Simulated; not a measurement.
Two members of one family (C6H12 nanocrystal and its variants), computed with an electronic-structure code in the gas phase. The two geometries come from different levels. HOMO and LUMO are taken over both spins. A negative affinity means that the extra electron isn't bound at that geometry and level; within about 0.2 eV of zero the sign isn't settled. Binding counts from free atoms in the multiplicity of their measured ground term, without zero-point energy. The spins of the ions were chosen, not always searched. A dash marks a value that wasn't run or was left out as unsound. The structures are stationary points that may keep the symmetry of their start. Remarks come from the PBE and PBE0 runs and from stability tests at other levels; not every state was tested. A HOMO above zero means that the electron is unbound at that level and held by the basis, or that self-interaction error raises the level; the energy of removing that electron tells which.

First: C6H12, rod (singlet, charge 0, PBE0-D4/def2-SVP geometry).

```xyz
18

C     1.464   -0.081   -0.151
C    -0.564   -0.240    1.341
C    -0.829   -0.359   -1.165
C     0.564    0.240   -1.341
C    -1.464    0.081    0.151
C     0.829    0.358    1.164
H     2.452    0.392   -0.278
H     1.645   -1.171   -0.119
H    -1.022    0.121    2.277
H    -0.476   -1.337    1.442
H    -1.475   -0.084   -2.014
H    -0.752   -1.461   -1.179
H     0.476    1.337   -1.442
H     1.021   -0.120   -2.277
H    -1.646    1.170    0.118
H    -2.452   -0.392    0.278
H     0.754    1.462    1.179
H     1.476    0.084    2.014
```

```tsv
level	HOMO (eV)	LUMO (eV)	gap (eV)	vertical EA (eV)	binding per atom (eV)
PBE-D4/def2-TZVPD	-7.00	-0.21	6.78	-1.13	4.33
r2SCAN-D4/def2-TZVP	-7.24	1.11	8.36	–	4.25
PBE0-D4/def2-SVP	-8.34	1.74	10.09	–	4.34
PBE0-D4/def2-TZVP	-8.31	1.17	9.48	–	4.29
PBE0-D4/def2-TZVPD	-8.31	0.42	8.73	-1.32	4.29
```

Remarks: HOMO above zero (-1 doublet).

Second: C5H12N, rod, N on a surface site (doublet, charge 0, r2SCAN-D4/def2-SVP geometry; reduced ion singlet).

```xyz
18

C    -0.145   -0.800    1.162
C    -0.367    1.495   -0.064
C    -0.479   -1.552   -1.261
C     0.392   -1.596   -0.054
N     0.586    1.393   -1.165
C     0.111    0.709    1.159
H     0.306   -1.215    2.080
H    -1.233   -0.984    1.252
H    -0.572    2.543    0.247
H    -1.335    1.082   -0.407
H    -0.264   -0.862   -2.079
H    -1.413   -2.125   -1.282
H     1.401   -1.224   -0.304
H     0.505   -2.648    0.271
H     1.451    1.873   -0.910
H     0.229    1.880   -1.987
H     1.196    0.898    1.284
H    -0.368    1.135    2.058
```

**Question.** What does the change do? Estimate second minus first.

**Answer.** 
```csv
level,Δ HOMO (eV),Δ LUMO (eV),Δ gap (eV),Δ vertical EA (eV),Δ binding per atom (eV)
PBE-D4/def2-TZVPD,2.77,-1.91,-4.68,0.85,-0.27
r2SCAN-D4/def2-TZVP,2.62,-2.46,-5.07,–,-0.28
PBE0-D4/def2-SVP,2.88,-2.26,-5.14,–,-0.29
PBE0-D4/def2-TZVP,2.77,-1.95,-4.72,–,-0.28
PBE0-D4/def2-TZVPD,2.75,-1.29,-4.04,0.71,-0.28
```

Remarks: HOMO above zero (-1 singlet).

Wall-clock times with 18 atoms in the input: PBE0-D4/def2-SVP single point (2 runs), 2 to 2.4 s each; PBE0-D4/def2-TZVP single point (5 runs), 2.6 to 28 s each; PBE-D4/def2-TZVPD single point (4 runs), 3.3 to 38 s each; r2SCAN-D4/def2-TZVP single point (2 runs), 4.9 to 6 s each; PBE0-D4/def2-TZVPD single point (4 runs), 4.7 s to 2.8 min each; PBE0-D4/def2-SVP relaxation, 10 s; r2SCAN-D4/def2-SVP relaxation, 43 s. They ran on 4 threads of Arm Neoverse V1 or Intel Xeon 6975P-C. Launch command of the longest: `dft run in.yaml --threads 4 --pin off --events-out ev --progress --plain --max-ram 4787MiB`. This isn't a like-for-like benchmark. The hosts were shared, and the program was a development build.
